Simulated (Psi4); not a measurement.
# C3H8O2 (SMILES OCCCO): OMP2/def2-SVP (density fitting for correlation)

What is the energy change on altering one bond length of C3H8O2 at OMP2/def2-SVP (density fitting for correlation)? The job is set up through a Python script.

The calculation is run with Psi4 1.11.

4 further runs of the same task are left out: 4 that didn't finish.

### 1 The structure to begin with

C3H8O2: 13 atoms, total charge 0, spin state singlet. SMILES: `OCCCO`. The shape is that of a PBE0-D4/def2-TZVP optimisation. This is one conformer, not always the lowest.

Bond lengths: O1–C2 1.414 Å, C2–C3 1.517 Å, C3–C4 1.517 Å, C4–O5 1.413 Å, O1–H6 0.961 Å, C2–H7 1.098 Å, C2–H8 1.094 Å, C3–H9 1.095 Å, C3–H10 1.099 Å, C4–H11 1.097 Å, C4–H12 1.094 Å, O5–H13 0.960 Å. Some angles: O1–C2–C3 113.3°, C2–C3–C4 113.0°, C3–C4–O5 112.8°, O1–C2–H7 110.9°, O1–C2–H8 105.5°, C3–C2–H7 109.9°, C3–C2–H8 110.0°, C2–O1–H6 108.2°, C2–C3–H9 109.3°, C2–C3–H10 109.2°.

### 2 The energy at OMP2/def2-SVP (density fitting for correlation)

File c3h8o2.xyz:

```xyz
13
C3H8O2
O     -1.700630    -0.003470     1.174870
C     -0.319630    -0.261510     1.337730
C      0.526130     0.253050     0.188020
C      0.198030    -0.412790    -1.135130
O      1.011020     0.045840    -2.196220
H     -1.833810     0.947480     1.200030
H      0.046680     0.152680     2.286240
H     -0.231950    -1.349500     1.408190
H      1.584880     0.091560     0.416950
H      0.389740     1.340160     0.097900
H     -0.866850    -0.287680    -1.364810
H      0.386640    -1.487450    -1.061070
H      0.809710     0.971640    -2.352680
```

File c3h8o2.py:

```python
import psi4

psi4.set_memory('1600 MB')
psi4.set_num_threads(1)
psi4.core.set_output_file('psi4.out', False)

with open('c3h8o2.xyz') as f:
    atoms = ''.join(f.readlines()[2:])
geom = psi4.geometry('0 1\n' + atoms + 'symmetry c1\nno_reorient\nno_com')

psi4.set_options({
    'basis': 'def2-SVP',
    'puream': True,
    'e_convergence': 1e-09,
    'd_convergence': 1e-08,
    'scf_type': 'pk',
    'num_frozen_docc': 5,
})

e, wfn = psi4.energy('omp2', return_wfn=True)
print(f'total energy {e:.8f} hartree = {e * 27.211386:.5f} eV')
```

Run with:

```sh
$ python c3h8o2.py
```

psi4.out:

```text
=> Loading Basis Set <=

    Name: DEF2-SVP
    Role: ORBITAL
    Keyword: BASIS

         ---------------------------------------------------------
                                   SCF
                              RHF Reference
                        1 Threads,   1525 MiB Core
         ---------------------------------------------------------

  ==> Geometry <==

    Molecular point group: c1
    Full point group: C1

    Geometry (in Angstrom), charge = 0, multiplicity = 1:

       Center              X                  Y                   Z               Mass
    ------------   -----------------  -----------------  -----------------  -----------------
         O           -1.700630000000    -0.003470000000     1.174870000000    15.994914619570
         C           -0.319630000000    -0.261510000000     1.337730000000    12.000000000000
         C            0.526130000000     0.253050000000     0.188020000000    12.000000000000
         C            0.198030000000    -0.412790000000    -1.135130000000    12.000000000000
         O            1.011020000000     0.045840000000    -2.196220000000    15.994914619570
         H           -1.833810000000     0.947480000000     1.200030000000     1.007825032230
         H            0.046680000000     0.152680000000     2.286240000000     1.007825032230
         H           -0.231950000000    -1.349500000000     1.408190000000     1.007825032230
         H            1.584880000000     0.091560000000     0.416950000000     1.007825032230
         H            0.389740000000     1.340160000000     0.097900000000     1.007825032230
         H           -0.866850000000    -0.287680000000    -1.364810000000     1.007825032230
         H            0.386640000000    -1.487450000000    -1.061070000000     1.007825032230
         H            0.809710000000     0.971640000000    -2.352680000000     1.007825032230

  Running in c1 symmetry.

  Rotational constants: A =      0.42428  B =      0.07932  C =      0.07342 [cm^-1]
  Rotational constants: A =  12719.65023  B =   2378.03039  C =   2201.20730 [MHz]
  Nuclear repulsion =  188.368070071462711

  Charge       = 0
  Multiplicity = 1
  Electrons    = 42
  Nalpha       = 21
  Nbeta        = 21

  ==> Algorithm <==

  SCF Algorithm Type is PK.
  DIIS enabled.
  MOM disabled.
  Fractional occupation disabled.
  Guess Type is SAD.
  Energy threshold   = 1.00e-09
  Density threshold  = 1.00e-08
  Integral threshold = 1.00e-12

  ==> Primary Basis <==

  Basis Set: DEF2-SVP
    Blend: DEF2-SVP
    Number of shells: 54
    Number of basis functions: 110
    Number of Cartesian functions: 115
    Spherical Harmonics?: true
    Max angular momentum: 2

  ==> Integral Setup <==

  Using in-core PK algorithm.
   Calculation information:
      Number of atoms:                  13
      Number of AO shells:              54
      Number of primitives:            100
      Number of atomic orbitals:       115
      Number of basis functions:       110

      Integral cutoff                 1.00e-12
      Number of threads:                 1

  Performing in-core PK
  Using 37277130 doubles for integral storage.
  We computed 1009161 shell quartets total.
  Whereas there are 1103355 unique shell quartets.

  ==> DiskJK: Disk-Based J/K Matrices <==

    J tasked:                  Yes
    K tasked:                  Yes
    wK tasked:                  No
    Memory [MiB]:             1144
    Schwarz Cutoff:          1E-12

  Minimum eigenvalue in the overlap matrix is 2.2322708757E-03.
  Reciprocal condition number of the overlap matrix is 3.5321273577E-04.
    Using symmetric orthogonalization.

  ==> Pre-Iterations <==

  SCF Guess: Superposition of Atomic Densities via on-the-fly atomic UHF (no occupation information).

   -------------------------
    Irrep   Nso     Nmo
   -------------------------
     A        110     110
   -------------------------
    Total     110     110
   -------------------------

  ==> Iterations <==

                        Total Energy        Delta E     RMS |[F,P]|

   @RHF iter SAD:  -267.01257547906511   -2.67013e+02   0.00000e+00
   @RHF iter   1:  -267.61470883859613   -6.02133e-01   4.81389e-03 DIIS/ADIIS
   @RHF iter   2:  -267.73790373522161   -1.23195e-01   2.36439e-03 DIIS/ADIIS
   @RHF iter   3:  -267.76347197690188   -2.55682e-02   4.59770e-04 DIIS/ADIIS
   @RHF iter   4:  -267.76525791792028   -1.78594e-03   1.28756e-04 DIIS/ADIIS
   @RHF iter   5:  -267.76537942365451   -1.21506e-04   2.99215e-05 DIIS
   @RHF iter   6:  -267.76538808638611   -8.66273e-06   6.58572e-06 DIIS
   @RHF iter   7:  -267.76538872442222   -6.38036e-07   1.45492e-06 DIIS
   @RHF iter   8:  -267.76538875840845   -3.39862e-08   3.59436e-07 DIIS
   @RHF iter   9:  -267.76538876059624   -2.18779e-09   8.62979e-08 DIIS
   @RHF iter  10:  -267.76538876070936   -1.13118e-10   2.73909e-08 DIIS
   @RHF iter  11:  -267.76538876071851   -9.15179e-12   7.47929e-09 DIIS
  Energy and wave function converged.

  ==> Post-Iterations <==

    Orbital Energies [Eh]
    ---------------------

    Doubly Occupied:

       1A    -20.551858     2A    -20.543907     3A    -11.282898
       4A    -11.273627     5A    -11.228761     6A     -1.347298
       7A     -1.338241     8A     -1.040422     9A     -0.902510
      10A     -0.818794    11A     -0.702917    12A     -0.678597
      13A     -0.645367    14A     -0.624415    15A     -0.585685
      16A     -0.574605    17A     -0.529975    18A     -0.494298
      19A     -0.478234    20A     -0.462092    21A     -0.426716

    Virtual:

      22A      0.165189    23A      0.187512    24A      0.203577
      25A      0.222825    26A      0.255876    27A      0.267998
      28A      0.277953    29A      0.293813    30A      0.359513
      31A      0.404357    32A      0.411552    33A      0.430883
      34A      0.623089    35A      0.638342    36A      0.665817
      37A      0.715798    38A      0.730950    39A      0.760317
      40A      0.820689    41A      0.838511    42A      0.868077
      43A      0.869618    44A      0.893307    45A      0.898521
      46A      0.905518    47A      0.920513    48A      0.924240
      49A      0.934420    50A      0.944260    51A      0.981309
      52A      1.136661    53A      1.196584    54A      1.262113
      55A      1.286181    56A      1.293525    57A      1.303897
      58A      1.389959    59A      1.402571    60A      1.535770
      61A      1.579661    62A      1.616223    63A      1.630176
      64A      1.643782    65A      1.704369    66A      1.744921
      67A      1.799255    68A      1.843318    69A      1.874959
      70A      1.895245    71A      1.974374    72A      2.032366
      73A      2.051653    74A      2.091953    75A      2.112710
      76A      2.135793    77A      2.144337    78A      2.180927
      79A      2.185464    80A      2.203521    81A      2.225563
      82A      2.246302    83A      2.268833    84A      2.409703
      85A      2.465879    86A      2.497037    87A      2.555458
      88A      2.579459    89A      2.657709    90A      2.700000
      91A      2.730172    92A      2.803970    93A      2.864595
      94A      2.959386    95A      3.058309    96A      3.106536
      97A      3.213925    98A      3.244793    99A      3.284567
     100A      3.305935   101A      3.352899   102A      3.385217
     103A      3.448906   104A      3.476654   105A      3.526178
     106A      3.555145   107A      3.748723   108A      3.773440
     109A      4.177587   110A      4.184724

    Final Occupation by Irrep:
              A
    DOCC [    21 ]
    NA   [    21 ]
    NB   [    21 ]

  @RHF Final Energy:  -267.76538876071851

   => Energetics <=

    Nuclear Repulsion Energy =            188.3680700714627108
    One-Electron Energy =                -739.2044804596569065
    Two-Electron Energy =                 283.0710216274756590
    Total Energy =                       -267.7653887607185084

Computation Completed

Properties will be evaluated at   0.000000,   0.000000,   0.000000 [a0]

Properties computed using the SCF density matrix

 Multipole Moments:

 ------------------------------------------------------------------------------------
     Multipole            Electronic (a.u.)      Nuclear  (a.u.)        Total (a.u.)
 ------------------------------------------------------------------------------------

 L = 1.  Multiply by 2.5417464519 to convert [e a0] to [Debye]
 Dipole X            :          5.3328824           -5.3000393            0.0328432
 Dipole Y            :          4.2956705           -3.4197429            0.8759276
 Dipole Z            :         10.2841933           -9.8196406            0.4645527
 Magnitude           :                                                    0.9920369

 ------------------------------------------------------------------------------------

	total time  =          4 seconds =       0.07 minutes
  Constructing Basis Sets for DFOCC...

   => Loading Basis Set <=

    Name: (DEF2-SVP AUX)
    Role: JKFIT
    Keyword: DF_BASIS_SCF

   => Loading Basis Set <=

    Name: (DEF2-SVP AUX)
    Role: RIFIT
    Keyword: DF_BASIS_CC

  Module DFOCC Options:
  ----------------------------------------------------------------------------
  ACTIVE                        => (empty)
  BASIS_RELATIVISTIC            => (empty)
  BENCH                         => (empty)
  CC_DIIS_MAX_VECS              => (empty)
  CC_DIIS_MIN_VECS              => (empty)
  CC_LAMBDA                     => (empty)
  CC_MAXITER                    => (empty)
  CC_TYPE                       => (empty)
  CHOLESKY                      => FALSE           !
  CHOLESKY_TOLERANCE            => (empty)
  CI_TYPE                       => (empty)
  COMPUT_S2                     => (empty)
  CUBEPROP_BASIS_FUNCTIONS      => (empty)
  CUBEPROP_FILEPATH             => (empty)
  CUBEPROP_ISOCONTOUR_THRESHOLD => (empty)
  CUBEPROP_ORBITALS             => (empty)
  CUBEPROP_TASKS                => (empty)
  CUBIC_BASIS_TOLERANCE         => (empty)
  CUBIC_BLOCK_MAX_POINTS        => (empty)
  CUBIC_GRID_OVERAGE            => (empty)
  CUBIC_GRID_SPACING            => (empty)
  CUTOFF                        => (empty)
  DDX                           => (empty)
  DEBUG                         => (empty)
  DERTYPE                       => (empty)
  DF_BASIS_CC                   => (empty)
  DIE_IF_NOT_CONVERGED          => (empty)
  DKH_ORDER                     => (empty)
  DOCC                          => (empty)
  DO_DIIS                       => (empty)
  DO_LEVEL_SHIFT                => (empty)
  DO_SCS                        => FALSE           !
  DO_SOS                        => FALSE           !
  E3_SCALE                      => (empty)
  EKT_IP                        => (empty)
  EXTERNAL_POTENTIAL_SYMMETRY   => (empty)
  E_CONVERGENCE                 => 1e-09           !
  FREEZE_CORE                   => (empty)
  FREEZE_CORE_POLICY            => (empty)
  FROZEN_DOCC                   => (empty)
  FROZEN_UOCC                   => (empty)
  HESS_TYPE                     => (empty)
  INTEGRAL_CUTOFF               => (empty)
  INTEGRAL_PACKAGE              => (empty)
  LEVEL_SHIFT                   => (empty)
  LINEQ_SOLVER                  => (empty)
  LITERAL_CFOUR                 => (empty)
  LS_THC_BASIS_TOLERANCE        => (empty)
  LS_THC_DF                     => (empty)
  LS_THC_PRUNING_SCHEME         => (empty)
  LS_THC_RADIAL_POINTS          => (empty)
  LS_THC_SPHERICAL_POINTS       => (empty)
  LS_THC_S_EPSILON              => (empty)
  LS_THC_WEIGHTS_TOLERANCE      => (empty)
  MAT_NUM_COLUMN_PRINT          => (empty)
  MAX_MOGRAD_CONVERGENCE        => (empty)
  MAX_RADIAL_MOMENT             => (empty)
  MBIS_D_CONVERGENCE            => (empty)
  MBIS_MAXITER                  => (empty)
  MBIS_PRUNING_SCHEME           => (empty)
  MBIS_RADIAL_POINTS            => (empty)
  MBIS_SPHERICAL_POINTS         => (empty)
  MOLDEN_WITH_VIRTUAL           => (empty)
  MOLDEN_WRITE                  => (empty)
  MO_DIIS_NUM_VECS              => (empty)
  MO_MAXITER                    => (empty)
  MO_STEP_MAX                   => (empty)
  MP2_AMP_TYPE                  => (empty)
  MP2_OS_SCALE                  => (empty)
  MP2_SOS_SCALE                 => (empty)
  MP2_SOS_SCALE2                => (empty)
  MP2_SS_SCALE                  => (empty)
  MP2_TYPE                      => (empty)
  MP_TYPE                       => (empty)
  NAT_ORBS                      => FALSE           !
  NUM_FROZEN_DOCC               => 5               !
  NUM_FROZEN_UOCC               => (empty)
  NUM_GPUS                      => (empty)
  OCC_ORBS_PRINT                => (empty)
  OEPROP                        => (empty)
  OO_SCALE                      => (empty)
  OPT_METHOD                    => (empty)
  ORBITAL_OPTIMIZER_PACKAGE     => (empty)
  ORB_OPT                       => TRUE            !
  ORB_RESP_SOLVER               => (empty)
  ORTH_TYPE                     => (empty)
  PARENT_SYMMETRY               => (empty)
  PCG_BETA_TYPE                 => (empty)
  PCG_CONVERGENCE               => (empty)
  PCG_MAXITER                   => (empty)
  PCM                           => (empty)
  PE                            => (empty)
  PPL_TYPE                      => (empty)
  PRINT                         => (empty)
  PRINT_NOONS                   => (empty)
  PROPERTIES                    => (empty)
  PROPERTIES_ORIGIN             => (empty)
  PUREAM                        => TRUE            !
  QCHF                          => (empty)
  QC_MODULE                     => (empty)
  RAS1                          => (empty)
  RAS2                          => (empty)
  RAS3                          => (empty)
  RAS4                          => (empty)
  READ_SCF_3INDEX               => (empty)
  REGULARIZATION                => (empty)
  REG_PARAM                     => (empty)
  RELATIVISTIC                  => (empty)
  REMP_A                        => (empty)
  RESTRICTED_DOCC               => (empty)
  RESTRICTED_UOCC               => (empty)
  RMS_MOGRAD_CONVERGENCE        => (empty)
  R_CONVERGENCE                 => (empty)
  SCF_TYPE                      => PK              !
  SCREENING                     => (empty)
  SCS_TYPE                      => (empty)
  SOCC                          => (empty)
  SOS_TYPE                      => (empty)
  TRIPLES_IABC_TYPE             => (empty)
  WFN                           => (empty)
  WFN_TYPE                      => DF-OMP2         !
  WRITER_FILE_LABEL             => (empty)
  ZORA_BASIS_TOLERANCE          => (empty)
  ZORA_NR_DEBUG                 => (empty)
  ZORA_PRUNING_SCHEME           => (empty)
  ZORA_RADIAL_POINTS            => (empty)
  ZORA_SPHERICAL_POINTS         => (empty)

	Warning: cc_lambda option is changed to TRUE
	For this residual convergence, default PCG convergence is:     1.00e-07
	For this energy convergence, default RMS orbital gradient is:     3.16e-07
	For this energy convergence, default MAX orbital gradient is:     2.00e-06

 ==============================================================================
 ==============================================================================
 ==============================================================================

                      DF-OMP2 (DF-OO-MP2)

 ==============================================================================
 ==============================================================================
 ==============================================================================

	MO Hessian type is changed to 'HF'
	MO spaces...

	 FC   OCC   VIR   FV
	----------------------
	  5   16    89    0
	Number of basis functions in the DF-HF basis: 523
	Number of basis functions in the DF-CC basis: 352

	Minimum required memory for amplitudes:     46.41 MB

	Computing DF-MP2 energy using SCF MOs (Canonical DF-MP2)...
	=======================================================================
	Nuclear Repulsion Energy (a.u.)    :   188.36807007146271
	DF-HF Energy (a.u.)                :  -267.76538876071851
	REF Energy (a.u.)                  :  -267.76538876071851
	DF-MP2 Correlation Energy (a.u.)   :    -0.79990926302570
	DF-MP2 Total Energy (a.u.)         :  -268.56529802374422
	=======================================================================

	Number of independent-pairs: 1949

 ==============================================================================
 ================ Performing DF-OMP2 iterations... ============================
 ==============================================================================
	            Minimizing DF-MP2-L Functional
	            ------------------------------
 Iter       E_total           DE           RMS MO Grad      MAX MO Grad      RMS T2
 ----    ---------------    ----------     -----------      -----------     ----------
	successfully fired up coupled DIIS...
   1     -268.5719124646     -6.60e-03       2.57e-04         1.99e-03        8.51e-06
   2     -268.5719930770     -8.06e-05       1.04e-04         1.29e-03        1.18e-06
   3     -268.5720114593     -1.84e-05       7.79e-05         1.10e-03        9.50e-08
   4     -268.5720312966     -1.98e-05       4.84e-05         7.57e-04        1.12e-07
   5     -268.5720431204     -1.18e-05       2.38e-05         3.29e-04        2.86e-08
   6     -268.5720453645     -2.24e-06       1.48e-05         2.22e-04        3.00e-08
   7     -268.5720463098     -9.45e-07       9.31e-06         1.49e-04        9.63e-09
   8     -268.5720466384     -3.29e-07       6.74e-06         1.25e-04        1.08e-08
   9     -268.5720468605     -2.22e-07       4.67e-06         9.43e-05        3.83e-09
  10     -268.5720469559     -9.54e-08       3.34e-06         6.90e-05        5.80e-09
  11     -268.5720470125     -5.66e-08       2.33e-06         4.31e-05        1.39e-09
  12     -268.5720470439     -3.14e-08       1.35e-06         2.66e-05        3.51e-09
  13     -268.5720470536     -9.66e-09       8.62e-07         1.75e-05        5.82e-10
  14     -268.5720470566     -3.01e-09       5.76e-07         1.27e-05        6.17e-10
  15     -268.5720470578     -1.24e-09       4.35e-07         9.37e-06        2.25e-10
  16     -268.5720470587     -8.15e-10       3.00e-07         6.40e-06        4.04e-10
  17     -268.5720470591     -3.98e-10       2.08e-07         3.87e-06        2.05e-10
  18     -268.5720470593     -2.08e-10       1.25e-07         2.35e-06        5.09e-10
  19     -268.5720470593     -6.55e-11       9.00e-08         1.71e-06        7.53e-11
  20     -268.5720470594     -3.22e-11       6.50e-08         1.25e-06        7.37e-11
  21     -268.5720470594     -2.18e-11       4.10e-08         7.76e-07        4.45e-11
  22     -268.5720470594     -6.25e-12       3.14e-08         5.91e-07        1.78e-11

 ==============================================================================
 ======================== DF-OMP2 ITERATIONS ARE CONVERGED ====================
 ==============================================================================

	Computing MP2 energy using optimized MOs...
	=======================================================================
	Nuclear Repulsion Energy (a.u.)    :   188.36807007146271
	DF-HF Energy (a.u.)                :  -267.76538876071851
	REF Energy (a.u.)                  :  -267.75796126851390
	DF-MP2 Correlation Energy (a.u.)   :    -0.80665829868025
	DF-MP2 Total Energy (a.u.)         :  -268.57204705939876
	=======================================================================

	=======================================================================
	================ DF-OMP2 FINAL RESULTS ================================
	=======================================================================
	Nuclear Repulsion Energy (a.u.)    :   188.36807007146271
	DF-HF Energy (a.u.)                :  -267.76538876071851
	REF Energy (a.u.)                  :  -267.75796126851390
	DF-OMP2 Correlation Energy (a.u.)  :    -0.80665829866626
	Edfomp2 - Eref (a.u.)              :    -0.81408579087088
	DF-OMP2 Total Energy (a.u.)        :  -268.57204705938477
	=======================================================================

	total time  =         36 seconds =       0.60 minutes
```

On the terminal:

```text
total energy -268.57204706 hartree = -7308.21764 eV
```

Wall time 41 s (1 thread of AMD EPYC 7R43 (Zen 3), shared host); peak memory 0.45 GiB.

[end of part 1 of 2]
